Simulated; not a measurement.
Nudged elastic band run: FH₅SSi

Input:

```yaml
crystal:
  periodic: [false, false, false]
  atoms:
    - { symbol: Si, position_ang: [0.423887, 0.05417, -0.19438] }
    - { symbol: H, position_ang: [0.437423, -0.127474, 1.280671] }
    - { symbol: F, position_ang: [1.972574, -0.014358, -0.708722] }
    - { symbol: H, position_ang: [-0.118998, 1.383019, -0.572861] }
    - { symbol: H, position_ang: [-0.316573, -1.048041, -0.861553] }
    - { symbol: S, position_ang: [-2.929576, 0.129967, 0.967771] }
    - { symbol: H, position_ang: [-3.133023, -1.192969, 0.773618] }
    - { symbol: H, position_ang: [-2.587414, -0.057112, 2.263154] }
basis:
  gaussian: { orbitals: def2-SVP }
hamiltonian:
  xc: b3lyp
neb:
  order_check: false
  images: 9
  f_tol: 0.05
  max_iterations: 60
  final_atoms:
    - { symbol: Si, position_ang: [-0.7100596, 0.00334514, -0.71850545] }
    - { symbol: H, position_ang: [0.35721969, 0.1320908, 3.09736595] }
    - { symbol: F, position_ang: [-0.06715594, -0.34369355, 0.74053321] }
    - { symbol: H, position_ang: [-0.2995539, 1.37718536, -1.09444466] }
    - { symbol: H, position_ang: [-0.20379906, -1.03364941, -1.65191629] }
    - { symbol: S, position_ang: [-2.84782871, 0.02356527, -0.66317561] }
    - { symbol: H, position_ang: [-2.97503771, -1.32365654, -0.59095618] }
    - { symbol: H, position_ang: [0.49451523, 0.29201493, 3.82879703] }
  initial_path:
    images:
      - { positions_ang: [[0.423887, 0.05417, -0.19438], [0.437423, -0.127474, 1.280671], [1.972574, -0.014358, -0.708722], [-0.118998, 1.383019, -0.572861], [-0.316573, -1.048041, -0.861553], [-2.929576, 0.129967, 0.967771], [-3.133023, -1.192969, 0.773618], [-2.587414, -0.057112, 2.263154]] }
      - { positions_ang: [[0.33962286, 0.04481318, -0.15394504], [0.34668115, -0.09941432, 1.38807449], [1.87952159, -0.00706573, -0.6681989], [-0.23378086, 1.34436905, -0.55613501], [-0.38667266, -1.0770086, -0.78560286], [-2.81161066, 0.10083862, 0.92605905], [-3.12192824, -1.13417869, 0.61132116], [-2.26353318, -0.04515149, 2.1861251]] }
      - { positions_ang: [[0.25535872, 0.03545635, -0.11351007], [0.2559393, -0.07135465, 1.49547799], [1.78646918, 0.00022654, -0.6276758], [-0.34856373, 1.30571911, -0.53940902], [-0.45677231, -1.10597621, -0.70965272], [-2.69364531, 0.07171023, 0.88434709], [-3.11083348, -1.07538839, 0.44902433], [-1.93965236, -0.03319099, 2.10909621]] }
      - { positions_ang: [[0.17109458, 0.02609953, -0.07307511], [0.16519745, -0.04329497, 1.60288148], [1.69341676, 0.00751881, -0.5871527], [-0.46334659, 1.26706916, -0.52268302], [-0.52687197, -1.13494381, -0.63370259], [-2.57567997, 0.04258185, 0.84263514], [-3.09973873, -1.01659808, 0.28672749], [-1.61577155, -0.02123048, 2.03206731]] }
      - { positions_ang: [[0.08683044, 0.01674271, -0.03264014], [0.0744556, -0.01523529, 1.71028497], [1.60036435, 0.01481108, -0.5466296], [-0.57812945, 1.22841922, -0.50595703], [-0.59697163, -1.16391142, -0.55775245], [-2.45771463, 0.01345346, 0.80092319], [-3.08864397, -0.95780778, 0.12443065], [-1.29189073, -0.00926998, 1.95503842]] }
      - { positions_ang: [[0.0025663, 0.00738588, 0.00779482], [-0.01628625, 0.01282439, 1.81768846], [1.50731194, 0.02210335, -0.50610651], [-0.69291231, 1.18976927, -0.48923104], [-0.66707128, -1.19287902, -0.48180231], [-2.33974928, -0.01567492, 0.75921123], [-3.07754921, -0.89901747, -0.03786618], [-0.96800991, 0.00269053, 1.87800952]] }
      - { positions_ang: [[-0.13995888, 0.00657773, -0.13746523], [0.05841494, 0.03667767, 2.07362396], [1.19241837, -0.05105603, -0.25677856], [-0.61424063, 1.22725249, -0.61027376], [-0.57441684, -1.1610331, -0.71582511], [-2.44136517, -0.00782688, 0.47473386], [-3.05704691, -0.98394529, -0.14848418], [-0.67550488, 0.06055541, 2.26816702]] }
      - { positions_ang: [[-0.28248406, 0.00576958, -0.28272529], [0.13311613, 0.06053095, 2.32955946], [0.87752479, -0.12421541, -0.00745062], [-0.53556895, 1.26473571, -0.73131649], [-0.48176239, -1.12918718, -0.9498479], [-2.54298105, 2.116e-05, 0.19025649], [-3.03654461, -1.0688731, -0.25910218], [-0.38299985, 0.11842029, 2.65832452]] }
      - { positions_ang: [[-0.42500924, 0.00496144, -0.42798534], [0.20781732, 0.08438423, 2.58549496], [0.56263121, -0.19737479, 0.24187733], [-0.45689727, 1.30221892, -0.85235921], [-0.38910795, -1.09734126, -1.1838707], [-2.64459694, 0.00786919, -0.09422088], [-3.01604231, -1.15380091, -0.36972018], [-0.09049482, 0.17628517, 3.04848203]] }
      - { positions_ang: [[-0.56753442, 0.00415329, -0.57324539], [0.2825185, 0.10823752, 2.84143045], [0.24773764, -0.27053417, 0.49120527], [-0.37822558, 1.33970214, -0.97340194], [-0.29645351, -1.06549533, -1.4178935], [-2.74621282, 0.01571723, -0.37869825], [-2.99554001, -1.23872873, -0.48033818], [0.2020102, 0.23415005, 3.43863953]] }
      - { positions_ang: [[-0.7100596, 0.00334514, -0.71850545], [0.35721969, 0.1320908, 3.09736595], [-0.06715594, -0.34369355, 0.74053321], [-0.2995539, 1.37718536, -1.09444466], [-0.20379906, -1.03364941, -1.65191629], [-2.84782871, 0.02356527, -0.66317561], [-2.97503771, -1.32365654, -0.59095618], [0.49451523, 0.29201493, 3.82879703]] }
```

Command:

```bash
$ dft run input.yaml --threads 1 --pin off --max-ram 2048MiB --backend cpu --events-out ev --progress --plain --runs-dir out
```

Output, in part (warnings, iteration lines, the closing report on the highest movable image, with atoms numbered from 0):

```
NEB end point (image 0): max|allowed force component| = 7.952e-3 eV/Å (the criterion of neb.relax_end_points is 1.000e-2)
NEB end point (image 10): max|allowed force component| = 2.398e-2 eV/Å (the criterion of neb.relax_end_points is 1.000e-2)
NEB iter   1: max|band force component| = 5.034e1 eV/Å  barrier→ = 9.7954 eV  barrier← = 10.0633 eV  Δτ_max = 0.2000 Å  (257 SCF iters)
NEB iter   2: max|band force component| = 1.558e1 eV/Å  barrier→ = 2.6802 eV  barrier← = 2.9481 eV  Δτ_max = 0.2000 Å  (255 SCF iters)
NEB iter   3: max|band force component| = 7.916e0 eV/Å  barrier→ = 2.2836 eV  barrier← = 2.5515 eV  Δτ_max = 0.2000 Å  (245 SCF iters)
NEB iter   4: max|band force component| = 2.367e0 eV/Å  barrier→ = 2.1970 eV  barrier← = 2.4649 eV  Δτ_max = 0.2000 Å  (245 SCF iters)
NEB iter   5: max|band force component| = 1.972e0 eV/Å  barrier→ = 2.2108 eV  barrier← = 2.4787 eV  Δτ_max = 0.2000 Å  (248 SCF iters)
NEB iter   6: max|band force component| = 5.400e0 eV/Å  barrier→ = 1.9875 eV  barrier← = 2.2554 eV  Δτ_max = 0.1000 Å  (248 SCF iters)
NEB iter   7: max|band force component| = 2.126e0 eV/Å  barrier→ = 1.7467 eV  barrier← = 2.0145 eV  Δτ_max = 0.2000 Å  (246 SCF iters)
NEB iter   8: max|band force component| = 1.120e0 eV/Å  barrier→ = 2.0427 eV  barrier← = 2.3105 eV  Δτ_max = 0.2000 Å  (249 SCF iters)
NEB iter   9: max|band force component| = 6.327e-1 eV/Å  barrier→ = 1.9991 eV  barrier← = 2.2670 eV  Δτ_max = 0.1986 Å  (243 SCF iters)
NEB iter  10: max|band force component| = 5.967e-1 eV/Å  barrier→ = 1.9740 eV  barrier← = 2.2419 eV  Δτ_max = 0.1995 Å  (237 SCF iters)
NEB iter  11: max|band force component| = 5.461e-1 eV/Å  barrier→ = 1.9854 eV  barrier← = 2.2532 eV  Δτ_max = 0.1987 Å  (236 SCF iters)
NEB iter  12: max|band force component| = 5.940e-1 eV/Å  barrier→ = 1.8596 eV  barrier← = 2.1275 eV  Δτ_max = 0.0998 Å  (225 SCF iters)
NEB iter  13: max|band force component| = 8.567e-1 eV/Å  barrier→ = 1.8039 eV  barrier← = 2.0718 eV  Δτ_max = 0.0505 Å  (224 SCF iters)
NEB iter  14: max|band force component| = 1.125e0 eV/Å  barrier→ = 1.8153 eV  barrier← = 2.0832 eV  CI = image 3  Δτ_max = 0.1020 Å  (227 SCF iters)
NEB iter  15: max|band force component| = 5.921e-1 eV/Å  barrier→ = 1.9792 eV  barrier← = 2.2471 eV  CI = image 3  Δτ_max = 0.1672 Å  (229 SCF iters)
NEB iter  16: max|band force component| = 3.793e-1 eV/Å  barrier→ = 2.0036 eV  barrier← = 2.2715 eV  CI = image 3  Δτ_max = 0.1156 Å  (223 SCF iters)
NEB iter  17: max|band force component| = 1.846e-1 eV/Å  barrier→ = 1.9685 eV  barrier← = 2.2364 eV  CI = image 3  Δτ_max = 0.0877 Å  (211 SCF iters)
NEB iter  18: max|band force component| = 7.455e-2 eV/Å  barrier→ = 1.9664 eV  barrier← = 2.2342 eV  CI = image 3  Δτ_max = 0.0861 Å  (231 SCF iters)
NEB iter  19: max|band force component| = 8.447e-2 eV/Å  barrier→ = 1.9651 eV  barrier← = 2.2330 eV  CI = image 3  Δτ_max = 0.0438 Å  (228 SCF iters)
NEB iter  20: max|band force component| = 7.574e-2 eV/Å  barrier→ = 1.9646 eV  barrier← = 2.2325 eV  CI = image 3  Δτ_max = 0.0440 Å  (224 SCF iters)
NEB iter  21: max|band force component| = 6.907e-2 eV/Å  barrier→ = 1.9639 eV  barrier← = 2.2318 eV  CI = image 3  Δτ_max = 0.0443 Å  (220 SCF iters)
NEB iter  22: max|band force component| = 6.766e-2 eV/Å  barrier→ = 1.9632 eV  barrier← = 2.2311 eV  CI = image 3  Δτ_max = 0.0442 Å  (221 SCF iters)
NEB iter  23: max|band force component| = 6.070e-2 eV/Å  barrier→ = 1.9631 eV  barrier← = 2.2310 eV  CI = image 3  Δτ_max = 0.0442 Å  (208 SCF iters)
NEB iter  24: max|band force component| = 3.703e-2 eV/Å  barrier→ = 1.9631 eV  barrier← = 2.2310 eV  CI = image 3  Δτ_max = 0.0000 Å  (424 SCF iters)
Total energy: -21503.63352738 eV, -790.2439564448 hartree
Atom 0 at    -0.246138     0.043189    -0.127675 Å, force     0.014477    -0.000934     0.001457 eV/Å
Atom 1 at    -0.065575    -0.105795     1.591484 Å, force     0.001460     0.001735    -0.003060 eV/Å
Atom 2 at     1.389248    -0.151341    -0.040122 Å, force    -0.010030     0.001306    -0.000025 eV/Å
Atom 3 at    -0.372650     1.461054    -0.513478 Å, force     0.000463     0.004430    -0.002895 eV/Å
Atom 4 at    -0.589906    -1.141759    -0.940338 Å, force    -0.001118    -0.002286    -0.000972 eV/Å
Atom 5 at    -2.590316     0.180008     0.689489 Å, force    -0.002186     0.000662    -0.001432 eV/Å
Atom 6 at    -2.788202    -1.157341     0.774732 Å, force    -0.000015     0.000668     0.001539 eV/Å
Atom 7 at    -0.988162    -0.000814     1.513605 Å, force    -0.003051    -0.005582     0.005388 eV/Å
Dipole moment:    -0.023301    -0.171512     0.049361 e Å
```

The forces met the threshold. Neighbouring images differ by up to 1.5 eV, so the band resolves the path poorly. A vibrational analysis at the climbing image gives one clearly imaginary mode, 986i cm⁻¹: a first-order saddle point. The orbitals stay closed-shell, which can raise the energy where a bond breaks towards radicals; this wasn't checked here.

Final band (atoms are numbered from 1 in the order of the input):

| image | path coordinate (Å) | energy (kcal/mol) | Si1–H2 (Å) | S6–H8 (Å) | Si1–S6 (Å) |
| --- | --- | --- | --- | --- | --- |
| 0 | 0.00 | 0.0 | 1.49 | 1.35 | 3.55 |
| 1 | 0.82 | 1.2 | 1.49 | 1.35 | 3.41 |
| 2 | 1.63 | 10.8 | 1.51 | 1.38 | 2.98 |
| 3 | 2.45 | 45.3 | 1.74 | 1.81 | 2.49 |
| 4 | 3.36 | 18.6 | 2.39 | 2.30 | 2.22 |
| 5 | 4.26 | -0.5 | 3.05 | 2.69 | 2.15 |
| 6 | 5.17 | -5.3 | 3.63 | 3.42 | 2.14 |
| 7 | 6.08 | -5.6 | 4.53 | 3.58 | 2.14 |
| 8 | 7.00 | -5.9 | 3.80 | 4.16 | 2.14 |
| 9 | 7.92 | -6.2 | 3.88 | 5.02 | 2.14 |
| 10 | 8.84 | -6.2 | 3.96 | 5.61 | 2.14 |

The run took 14 min on 1 thread of Arm Neoverse N1, with other jobs on the host, peak memory 0.16 GiB.
